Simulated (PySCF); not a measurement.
Gas-phase reaction: 2 Al(CH₃)F₂ + F₂ + 2 H ⇌ 2 AlH₃ + 2 CHF₃

Computed with PySCF and rigid-rotor harmonic-oscillator thermochemistry at 1 bar. † marks an energy on the PBE0/def2-TZVP geometry and frequencies; other levels use their own. MP2 and CCSD(T) freeze the core. 6-31G* has spherical d functions here. Open shells (unrestricted): H (multiplicity 2); the rest are closed-shell singlets. B3LYP is the form with VWN-RPA correlation. Methyl groups turn as free rotors in Al(CH₃)F₂. Al(CH₃)F₂, AlH₃: computed as isolated molecules; such fragments, hydroxides, amides, oligomers or adducts are transient or little studied in the gas. MP2 isn't extrapolated to the basis-set limit; its ΔH°(298 K) is 76.2 kJ in def2-SVP and 139.4 kJ in def2-TZVPP. CCSD(T) isn't extrapolated to the basis-set limit; its ΔH°(298 K) is 28.0 kJ in def2-SVP and 90.3 kJ in def2-TZVPP. The harmonic model lacks anharmonicity and excited electronic states, which grow with temperature; levels with a mode under 35 cm⁻¹ are left out.

```json
[
 {"level": "B3LYP/def2-TZVP†", "ΔE electronic, kJ": "72", "ΔH°(298 K), kJ": "71", "ΔS°(298 K), J/K": "-117", "ΔG°(1600 K), kJ": "291"},
 {"level": "BLYP/def2-TZVP†", "ΔE electronic, kJ": "97", "ΔH°(298 K), kJ": "96", "ΔS°(298 K), J/K": "-117", "ΔG°(1600 K), kJ": "317"},
 {"level": "CCSD(T)/def2-TZVPP†", "ΔE electronic, kJ": "90", "ΔH°(298 K), kJ": "90", "ΔS°(298 K), J/K": "-117", "ΔG°(1600 K), kJ": "310"},
 {"level": "HF/6-31G*", "ΔE electronic, kJ": "42", "ΔH°(298 K), kJ": "47", "ΔS°(298 K), J/K": "-115", "ΔG°(1600 K), kJ": "266"},
 {"level": "M06-2X/def2-TZVP†", "ΔE electronic, kJ": "92", "ΔH°(298 K), kJ": "92", "ΔS°(298 K), J/K": "-117", "ΔG°(1600 K), kJ": "312"},
 {"level": "MP2/def2-SVP†", "ΔE electronic, kJ": "76", "ΔH°(298 K), kJ": "76", "ΔS°(298 K), J/K": "-117", "ΔG°(1600 K), kJ": "296"},
 {"level": "PBE/def2-SVP", "ΔE electronic, kJ": "2", "ΔH°(298 K), kJ": "1", "ΔS°(298 K), J/K": "-118", "ΔG°(1600 K), kJ": "221"},
 {"level": "PBE/def2-TZVP†", "ΔE electronic, kJ": "86", "ΔH°(298 K), kJ": "86", "ΔS°(298 K), J/K": "-117", "ΔG°(1600 K), kJ": "306"},
 {"level": "PBE0/def2-QZVP†", "ΔE electronic, kJ": "80", "ΔH°(298 K), kJ": "80", "ΔS°(298 K), J/K": "-117", "ΔG°(1600 K), kJ": "300"},
 {"level": "PBE0/def2-SVP†", "ΔE electronic, kJ": "-15", "ΔH°(298 K), kJ": "-15", "ΔS°(298 K), J/K": "-117", "ΔG°(1600 K), kJ": "205"},
 {"level": "PBE0/def2-TZVP", "ΔE electronic, kJ": "66", "ΔH°(298 K), kJ": "66", "ΔS°(298 K), J/K": "-117", "ΔG°(1600 K), kJ": "286"}
]
```
ΔH° is lowest at PBE0/def2-SVP† and highest at BLYP/def2-TZVP†. No reference value is set beside these.
